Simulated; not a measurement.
Program: an electronic-structure code.

Input file:

```yaml
crystal:
  periodic: [false, false, false]
  atoms:
    - { symbol: Al, position_ang: [0.025798, 0.039229, 0.065718] }
    - { symbol: H, position_ang: [-0.035375, 0.025894, 1.671127] }
    - { symbol: H, position_ang: [1.463681, 0.103417, -0.648023] }
    - { symbol: C, position_ang: [-1.64997, -0.030325, -1.006285] }
    - { symbol: H, position_ang: [-2.172739, -0.953614, -0.749818] }
    - { symbol: H, position_ang: [-2.309356, 0.765904, -0.657837] }
    - { symbol: C, position_ang: [-1.476889, 0.063404, -2.533141] }
    - { symbol: H, position_ang: [-2.431341, 0.003715, -3.047771] }
    - { symbol: H, position_ang: [-1.010226, 0.998827, -2.824595] }
    - { symbol: H, position_ang: [0.175798, 0.139229, 0.065718] }
basis:
  gaussian: { orbitals: "6-31G" }
hamiltonian:
  xc: hf
md:
  timestep: 0.25
  n_steps: 25
  ensemble: nvt_langevin
  temperature: 1500.0
  initial_velocities: maxwell_boltzmann
  seed: 971101
  friction: 0.001
```

Launched with:

```bash
$ dft run input.yaml --threads 1 --pin off --max-ram 2048MiB --backend cpu --events-out ev --progress --plain --runs-dir out
```

Is this a sound run?

The last atom was typed 0.18 Å from the first. The program accepted the input, but its numbers aren't properties of this system. The run went to its last step.

```
md step     0: t =     0.00 fs  T =  1350.0 K  F+E_penalty+E_count = -8318.76333483 eV  E_kin = 1.745010 eV  (156 SCF iters)
md step     1: t =     0.25 fs  T = 1087279.0 K  F+E_penalty+E_count = -8743.24940975 eV  E_kin = 1405.416815 eV  (80 SCF iters)
md step     2: t =     0.50 fs  T = 1087848.7 K  F+E_penalty+E_count = -8742.77779851 eV  E_kin = 1406.153252 eV  (104 SCF iters)
md step     3: t =     0.75 fs  T = 1086777.3 K  F+E_penalty+E_count = -8742.00507424 eV  E_kin = 1404.768330 eV  (61 SCF iters)
md step     4: t =     1.00 fs  T = 1086283.5 K  F+E_penalty+E_count = -8741.51734732 eV  E_kin = 1404.130021 eV  (79 SCF iters)
md step     5: t =     1.25 fs  T = 1085209.6 K  F+E_penalty+E_count = -8741.12479756 eV  E_kin = 1402.741943 eV  (50 SCF iters)
md step     6: t =     1.50 fs  T = 1084200.4 K  F+E_penalty+E_count = -8740.73981605 eV  E_kin = 1401.437405 eV  (50 SCF iters)
md step     7: t =     1.75 fs  T = 1082880.8 K  F+E_penalty+E_count = -8740.33894737 eV  E_kin = 1399.731660 eV  (50 SCF iters)
md step     8: t =     2.00 fs  T = 1081758.6 K  F+E_penalty+E_count = -8739.91567011 eV  E_kin = 1398.281093 eV  (50 SCF iters)
md step     9: t =     2.25 fs  T = 1080922.9 K  F+E_penalty+E_count = -8739.46651833 eV  E_kin = 1397.200956 eV  (25 SCF iters)
md step    10: t =     2.50 fs  T = 1079775.3 K  F+E_penalty+E_count = -8738.99061112 eV  E_kin = 1395.717596 eV  (25 SCF iters)
md step    11: t =     2.75 fs  T = 1078323.4 K  F+E_penalty+E_count = -8738.48988149 eV  E_kin = 1393.840808 eV  (25 SCF iters)
md step    12: t =     3.00 fs  T = 1077392.7 K  F+E_penalty+E_count = -8737.96784925 eV  E_kin = 1392.637760 eV  (25 SCF iters)
md step    13: t =     3.25 fs  T = 1076453.4 K  F+E_penalty+E_count = -8737.42915297 eV  E_kin = 1391.423625 eV  (25 SCF iters)
md step    14: t =     3.50 fs  T = 1074232.4 K  F+E_penalty+E_count = -8736.88113544 eV  E_kin = 1388.552790 eV  (25 SCF iters)
md step    15: t =     3.75 fs  T = 1073608.6 K  F+E_penalty+E_count = -8736.33341601 eV  E_kin = 1387.746454 eV  (25 SCF iters)
md step    16: t =     4.00 fs  T = 1072686.0 K  F+E_penalty+E_count = -8735.79435581 eV  E_kin = 1386.553947 eV  (25 SCF iters)
md step    17: t =     4.25 fs  T = 1072012.2 K  F+E_penalty+E_count = -8735.27405561 eV  E_kin = 1385.682953 eV  (25 SCF iters)
md step    18: t =     4.50 fs  T = 1071464.4 K  F+E_penalty+E_count = -8734.78394787 eV  E_kin = 1384.974925 eV  (25 SCF iters)
md step    19: t =     4.75 fs  T = 1070856.9 K  F+E_penalty+E_count = -8734.33692301 eV  E_kin = 1384.189603 eV  (25 SCF iters)
md step    20: t =     5.00 fs  T = 1070600.3 K  F+E_penalty+E_count = -8733.94342220 eV  E_kin = 1383.857915 eV  (25 SCF iters)
md step    21: t =     5.25 fs  T = 1069846.1 K  F+E_penalty+E_count = -8733.61348307 eV  E_kin = 1382.883058 eV  (25 SCF iters)
md step    22: t =     5.50 fs  T = 1069161.0 K  F+E_penalty+E_count = -8733.35741872 eV  E_kin = 1381.997457 eV  (25 SCF iters)
md step    23: t =     5.75 fs  T = 1068627.2 K  F+E_penalty+E_count = -8733.18142887 eV  E_kin = 1381.307542 eV  (25 SCF iters)
md step    24: t =     6.00 fs  T = 1068021.2 K  F+E_penalty+E_count = -8733.08995395 eV  E_kin = 1380.524201 eV  (25 SCF iters)
md step    25: t =     6.25 fs  T = 1067222.1 K  F+E_penalty+E_count = -8733.08084007 eV  E_kin = 1379.491326 eV  (32 SCF iters)
Total energy: -8733.08084007 eV, -320.9348013779 hartree
Atom 0 at    -0.927762    -0.611443     0.069054 Å, force    20.748032    -3.947679    19.309437 eV/Å
Atom 1 at    -0.281796    -0.151939     1.636923 Å, force    -2.209956    -0.890678    -0.564155 eV/Å
Atom 2 at     1.045338    -0.420863    -0.194309 Å, force    -1.951952    -1.191943    -0.665797 eV/Å
Atom 3 at    -1.727309    -0.025236    -1.019798 Å, force   -10.712808     8.012766   -16.979455 eV/Å
Atom 4 at    -2.065489    -1.095507    -0.724055 Å, force    -4.085838    -0.213344    -3.403007 eV/Å
Atom 5 at    -2.479518     0.748128    -0.846181 Å, force    -0.514995    -0.814618     0.403005 eV/Å
Atom 6 at    -1.432438     0.145420    -2.532698 Å, force    -3.442648    -0.556610     1.345185 eV/Å
Atom 7 at    -2.341895    -0.163856    -3.118831 Å, force     1.896844     0.088411     0.004766 eV/Å
Atom 8 at    -0.830500     0.947594    -2.935666 Å, force     0.278966    -0.482808     0.550524 eV/Å
Atom 9 at    26.607774    17.614113    -0.062172 Å, force    -0.005644    -0.003498    -0.000502 eV/Å
Dipole moment:    -6.668857    -3.686884    -0.648662 e Å
```

Run time: the run behind this (10 atoms in its input) took 32 s (wall time) on one thread of Intel Xeon Platinum 8259CL (Skylake/Cascade Lake), with a peak memory of 0.11 GiB. The host was shared, and the program was a development build.
